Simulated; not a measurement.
C3H6Cl (SMILES [CH2-]CCCl), charge -1, singlet, at the geometry of the source list (a gas-phase anion, which may not be bound at this level), with bond 5-1 at 2.4 times its length; the program with CASSCF(4,6)/6-31G.

Input for the program:
Input:
```yaml
crystal:
  periodic: [false, false, false]
  atoms:
    - {symbol: C, position_ang: [0.04979000, -0.68414400, 0.00000000]}
    - {symbol: C, position_ang: [1.52274800, -0.28696800, 0.00000000]}
    - {symbol: C, position_ang: [-0.84283900, 0.54112100, 0.00000000]}
    - {symbol: H, position_ang: [-0.17910800, -1.29391700, 0.87920100]}
    - {symbol: H, position_ang: [-0.49956520, -2.14759920, -2.11008240]}
    - {symbol: Cl, position_ang: [-2.57564900, 0.09794300, 0.00000000]}
    - {symbol: H, position_ang: [1.77204300, 0.30590400, -0.88473000]}
    - {symbol: H, position_ang: [1.77204300, 0.30590400, 0.88473000]}
    - {symbol: H, position_ang: [-0.66995800, 1.15403600, 0.88646000]}
    - {symbol: H, position_ang: [-0.66995800, 1.15403600, -0.88646000]}
basis:
  gaussian:
    orbitals: 6-31G
hamiltonian:
  xc: hf
total_charge: -1
magnetization: {spin_polarized: false}
correlation: {active_space: {window: {electrons: 4, orbitals: 6}}}
```

The log (banner, timings and long lists left out):

```
Functional definition: HF
715 factors; integrals over basis functions are off by at most 2.0e-4 eV
mean field evaluation 1: about -15675.3710 eV, gradient 3.3e1 eV
mean field evaluation 2: about -15675.3705 eV, gradient 3.3e1 eV
mean field evaluation 4: about -15679.4675 eV, gradient 3.5e0 eV
mean field evaluation 8: about -15679.5304 eV, gradient 1.0e-1 eV
mean field -15679.53058874 eV, -576.2121211685 hartree, gradient 1.7e-6 eV, S^2 0.000000; 0 other end points of the search recorded, 0 dependent functions left out
reference -15679.53058874 eV, -576.2121211685 hartree; 21, 21 occupied and 31, 31 virtual orbitals, 715 factors
state -15681.98768901 eV, -576.3024179382 hartree
2 active orbitals were swapped for others, from the solution at -15681.84106631 eV, -576.2970296534 hartree to that at -15681.98768901 eV, -576.3024179382 hartree; typed "places" are swapped only where nearly empty or full, and so, without "given_window_search", are "orbital_numbers", "shells" and a window whose orbitals a file names under [Active]
Total energy: -15681.98768901 eV, -576.3024179382 hartree
```
